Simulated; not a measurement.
A reaction path, image by image

CH2OS2, closed shell, from CH₂OS₂ ([O][C]([SH])[SH]) to CH₂OS₂ ([OH][C]([S])[SH]); PBE0-D4/def2-SVP. Settings:

```yaml
hamiltonian: {xc: pbe0, dispersion: d4}
neb:
  images: 5
  climbing: true
  max_iterations: 40
  initial_path: idpp
```

First end:

```xyz
6
angstrom
H 2.0078 0.9874 0.4922
S 1.3614 0.7908 -0.6684
C -0.0098 -0.0198 0.1225
S -1.2220 -0.5061 -1.0844
O -0.1032 -0.2104 1.2969
H -2.0342 -1.0418 -0.1588
```

Second end:

```xyz
6
angstrom
H 1.2036 0.4824 1.2024
S 1.2703 0.8238 -1.3357
C 0.1980 0.1420 -0.3195
S -1.2846 -0.5636 -0.8779
O 0.3528 0.0626 1.0010
H -1.7401 -0.9471 0.3297
```

The ends were relaxed with PBE0-D4 in triple zeta, so they are not quite minima here (largest force components 0.27 and 0.28 eV/Å).

Energies along the converged band: It took 12 iterations. Path lengths are measured after rigid turns and shifts between images are taken out.
| image | path length (Å) | energy (kJ/mol) |
| --- | --- | --- |
| 0 | 0.00 | 0.0 |
| 1 | 0.35 | 13.4 |
| 2 | 0.71 | 64.7 |
| 3 (climbing) | 1.06 | 129.0 |
| 4 | 1.33 | 79.8 |
| 5 | 1.59 | 33.2 |
| 6 | 1.86 | 21.1 |
Energies count from the first end.

The images between the ends:
Image 1:
```xyz
6
angstrom
H 1.8115 0.8766 0.5752
S 1.4134 0.8233 -0.7146
C 0.0172 0.0072 0.0160
S -1.2701 -0.5343 -1.0724
O -0.0221 -0.1554 1.2040
H -1.9499 -1.0173 -0.0082
```

Image 2:
```xyz
6
angstrom
H 1.5786 0.7477 0.6233
S 1.4440 0.8467 -0.7726
C 0.0576 0.0380 -0.0666
S -1.2890 -0.5481 -1.0222
O 0.1078 -0.0815 1.1409
H -1.8990 -1.0026 0.0973
```

Image 3:
```xyz
6
angstrom
H 1.3818 0.6308 0.7392
S 1.4226 0.8497 -0.8924
C 0.1048 0.0726 -0.1446
S -1.2895 -0.5546 -0.9687
O 0.2635 0.0035 1.1057
H -1.8832 -1.0019 0.1607
```

Image 4:
```xyz
6
angstrom
H 1.2848 0.5640 0.8739
S 1.3774 0.8427 -1.0318
C 0.1393 0.0975 -0.2044
S -1.2919 -0.5607 -0.9291
O 0.3637 0.0589 1.0825
H -1.8732 -1.0023 0.2090
```

Image 5:
```xyz
6
angstrom
H 1.2529 0.5266 1.0469
S 1.3220 0.8339 -1.1974
C 0.1761 0.1238 -0.2617
S -1.2905 -0.5642 -0.8979
O 0.3782 0.0711 1.0457
H -1.8387 -0.9912 0.2644
```

The band counts as converged below 0.05 eV/Å. Hardware: 2 CPU threads of an Arm Neoverse V1, shared host. Wall time about 110 s.
